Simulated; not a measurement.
Species: calcium atom, Ca, net charge 0, singlet state.

Property: triplet-singlet gap (E(triplet) - E(singlet); each state is the SCF solution reached for its spin; for the singlet the Hartree-Fock reference is unstable and T1 is 0.018), in kJ/mol. Valence correlation only, unless marked. UHF or UKS for open shells. No spin-orbit coupling. The frozen core is the preceding noble-gas configuration, with the filled d and f shells of earlier blocks. The outer core of K, Ca and their heavier congeners is not correlated, a term that matters for these elements. No relativistic terms. CBS(X,Y): correlation extrapolated as X^-3; Hartree-Fock from the larger set. [CCSD(T)-MP2]/basis is that difference in the basis named.

| level | program | triplet-singlet gap (kJ/mol) |
|---|---|---|
| HF/def2-TZVPPD | unnamed code | 97.4 |
| SVWN5/def2-TZVPD | unnamed code | 166.0 |
| PBE0/def2-TZVPD | unnamed code | 160.0 |
| BHLYP/def2-TZVPD | unnamed code | 177.7 |
| MP2/def2-SVPD | unnamed code | 139.4 |
| MP2/CBS(def2-TZVPPD,def2-QZVPPD) | unnamed code | 148.2 |
| RI-MP2/def2-QZVPPD | unnamed code | 145.3 |
| RI-MP2/CBS(def2-TZVPPD,def2-QZVPPD) | unnamed code | 148.1 |
| SCS-MP2/def2-SVPD | unnamed code | 151.0 |
| CCSD/def2-QZVPPD | unnamed code | 161.8 |
| CCSD/CBS(def2-TZVPPD,def2-QZVPPD) | unnamed code | 162.2 |
| CCSD(T)/def2-SVPD | unnamed code | 160.3 |
| CCSD(T)/def2-QZVPPD | unnamed code | 161.8 |
| RI-MP2/CBS(def2-TZVPPD,def2-QZVPPD)+[CCSD(T)-MP2]/def2-TZVPPD | unnamed code | 168.1 |

The program is a code for electronic structure.
